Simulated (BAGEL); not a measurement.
**AlHClO (SMILES [O][AlH][Cl]): UHF/STO-3G (density fitting with qzvpp-jkfit)**

Aim: the vertical doublet–quartet gap of AlHClO at UHF/STO-3G (density fitting with qzvpp-jkfit), from 2 runs. 

The calculation is run with BAGEL 1.2.2.

2 further runs of the same task are left out: 1 that didn't finish, 1 set aside as unsound or not needed.

**1. The molecule**

AlHClO has 4 atoms, charge 0, and is taken as a doublet. SMILES: `[O][AlH][Cl]`. Geometry: relaxed at PBE0-D4/def2-TZVP.

Bond lengths: O1–Al2 1.729 Å, Al2–Cl3 2.081 Å, Al2–H4 1.566 Å. Angles: O1–Al2–Cl3 116.2°, O1–Al2–H4 118.8°, Cl3–Al2–H4 125.0°.

**2. The energy at UHF/STO-3G (density fitting with qzvpp-jkfit)**

Input file job.json:

```json
{ "bagel" : [

{
  "title" : "molecule",
  "basis" : "sto-3g",
  "df_basis" : "qzvpp-jkfit",
  "angstrom" : "true",
  "geometry" : [
    { "atom" : "O", "xyz" : [       0.290600,      -1.035900,       1.350600 ] },
    { "atom" : "Al", "xyz" : [       0.118400,       0.049000,       0.015600 ] },
    { "atom" : "Cl", "xyz" : [      -1.573200,      -0.210600,      -1.168800 ] },
    { "atom" : "H", "xyz" : [       1.219700,       1.137300,      -0.217800 ] }
  ]
},

{ "title" : "uhf", "charge" : 0, "nopen" : 1 },

{ "title" : "print", "file" : "orbitals.molden", "orbitals" : "true" }

]}
```

Command:

```console
BAGEL_NUM_THREADS=1 BAGEL job.json > job.out
```

Output:

```text
* using 1 threads per process

  ===============================================================
  ===============================================================

  *** Geometry ***

  { "atom" : "O", "xyz" : [      0.549154,     -1.957567,      2.552264 ] },
  { "atom" : "Al", "xyz" : [      0.223744,      0.092597,      0.029480 ] },
  { "atom" : "Cl", "xyz" : [     -2.972917,     -0.397976,     -2.208712 ] },
  { "atom" : "H", "xyz" : [      2.304899,      2.149186,     -0.411582 ] },

  Number of auxiliary basis functions:      351

  Since a DF basis is specified, we compute 2- and 3-index integrals:
    o Being stored without compression. Storage requirement is 0.002 GB

  Number of basis functions:       24
  Number of electrons      :       39

    * METHOD: MOLECULE                             0.08

  *** Open-shell HF ***

  === Nuclear Repulsion ===
   118.8905812395

      * DIIS with orbital gradients will be used.

  === UHF iteration (sto-3g) ===
      0       -767.92466255          0.05268941           0.02
      1       -768.08128811          0.02128571           0.02
      2       -768.10930879          0.00565809           0.02
      3       -768.11186163          0.00251075           0.02
      4       -768.11322452          0.00177469           0.02
      5       -768.11447887          0.00117254           0.02
      6       -768.11536637          0.00029763           0.02
      7       -768.11540387          0.00009401           0.02
      8       -768.11540734          0.00002152           0.02
      9       -768.11541091          0.00000663           0.02
     10       -768.11541258          0.00000400           0.02
     11       -768.11541313          0.00000187           0.02
     12       -768.11541322          0.00000088           0.02
     13       -768.11541322          0.00000055           0.02
     14       -768.11541322          0.00000019           0.02
     15       -768.11541322          0.00000003           0.02
     16       -768.11541322          0.00000001           0.02
     17       -768.11541322          0.00000001           0.02
    * SCF iteration converged.

    * S^2 (UHF) is 0.7568

    * Permanent dipole moment:
           (   -0.857228,    -0.408686,    -0.297298) a.u.

    * METHOD: UHF                                  0.37

    * METHOD: PRINT                                0.00

  ===============================================================
```

It took 0.58 s on 1 thread of Arm Neoverse V1, shared host.

**3. The quartet, same level**

Input file input.json:

```json
{ "bagel": [

{
  "title": "molecule",
  "basis": "sto-3g",
  "df_basis": "qzvpp-jkfit",
  "angstrom": true,
  "geometry": [
    { "atom": "O", "xyz": [       0.290600,      -1.035900,       1.350600 ] },
    { "atom": "Al", "xyz": [       0.118400,       0.049000,       0.015600 ] },
    { "atom": "Cl", "xyz": [      -1.573200,      -0.210600,      -1.168800 ] },
    { "atom": "H", "xyz": [       1.219700,       1.137300,      -0.217800 ] }
  ]
},

{
  "title": "uhf",
  "nopen": 3
},

{
  "title": "print",
  "file": "orbitals.molden",
  "orbitals": true
}

]}
```

Command:

```console
BAGEL_NUM_THREADS=1 BAGEL input.json > input.out
```

Output:

```text
* using 1 threads per process

  ===============================================================
  ===============================================================

  *** Geometry ***

  { "atom" : "O", "xyz" : [      0.549154,     -1.957567,      2.552264 ] },
  { "atom" : "Al", "xyz" : [      0.223744,      0.092597,      0.029480 ] },
  { "atom" : "Cl", "xyz" : [     -2.972917,     -0.397976,     -2.208712 ] },
  { "atom" : "H", "xyz" : [      2.304899,      2.149186,     -0.411582 ] },

  Number of auxiliary basis functions:      351

  Since a DF basis is specified, we compute 2- and 3-index integrals:
    o Being stored without compression. Storage requirement is 0.002 GB

  Number of basis functions:       24
  Number of electrons      :       39

    * METHOD: MOLECULE                             0.08

  *** Open-shell HF ***

  === Nuclear Repulsion ===
   118.8905812395

      * DIIS with orbital gradients will be used.

  === UHF iteration (sto-3g) ===
      0       -767.77533769          0.01950231           0.02
      1       -767.82928961          0.00633189           0.02
      2       -767.83966134          0.00424034           0.02
      3       -767.84723810          0.00185586           0.02
      4       -767.84867995          0.00136703           0.02
      5       -767.84966345          0.00112816           0.02
      6       -767.85060999          0.00087934           0.02
      7       -767.85140148          0.00049410           0.02
      8       -767.85168600          0.00015654           0.02
      9       -767.85170580          0.00005275           0.02
     10       -767.85170829          0.00002026           0.02
     11       -767.85170874          0.00001259           0.02
     12       -767.85170893          0.00001122           0.02
     13       -767.85170902          0.00001188           0.02
     14       -767.85170877          0.00000889           0.02
     15       -767.85170856          0.00000452           0.02
     16       -767.85170854          0.00000249           0.02
     17       -767.85170855          0.00000150           0.02
     18       -767.85170855          0.00000124           0.02
     19       -767.85170855          0.00000078           0.02
     20       -767.85170855          0.00000024           0.02
     21       -767.85170855          0.00000014           0.02
     22       -767.85170855          0.00000014           0.02
     23       -767.85170855          0.00000014           0.02
     24       -767.85170855          0.00000009           0.02
     25       -767.85170855          0.00000005           0.02
     26       -767.85170855          0.00000004           0.02
     27       -767.85170855          0.00000003           0.02
     28       -767.85170855          0.00000002           0.02
     29       -767.85170855          0.00000001           0.02
     30       -767.85170855          0.00000001           0.02
    * SCF iteration converged.

    * S^2 (UHF) is 3.7683

    * Permanent dipole moment:
           (   -1.255454,     0.669969,    -1.821309) a.u.

    * METHOD: UHF                                  0.57

    * METHOD: PRINT                                0.00

  ===============================================================
```

It took 0.77 s on 1 thread of Arm Neoverse V1, shared host.

**4. What came out**

Level: UHF/STO-3G (density fitting with qzvpp-jkfit).

| quantity | value |
| --- | --- |
| doublet: total energy | -768.11541 Eh |
| doublet: dipole moment | 2.53 D |
| doublet: ⟨S²⟩ | 0.757 |
| quartet: total energy | -767.85171 Eh |
| quartet: dipole moment | 5.87 D |
| quartet: ⟨S²⟩ | 3.768 |
| vertical energy of the quartet above the doublet | 7.176 eV |

What this shows: At this shape the quartet lies 7.18 eV (165 kcal/mol) above the doublet. In a minimal basis such a difference can be off by several eV, whatever the method.
